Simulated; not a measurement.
2H MoSe2

The numbers are results of r²SCAN-D4 (plane waves, PAW), not measurements.

Cell: relaxed at this level.

For 2H MoSe2, the interlayer binding energy comes out as 20.0 meV/Å², the layer repeat distance is 6.583 Å and the gap between the layers comes out as 3.273 Å.

Spin–orbit coupling is not included.

Static lattice: no zero-point or thermal effects.

Cost on a shared machine: about 6 core-minutes (a rough figure).
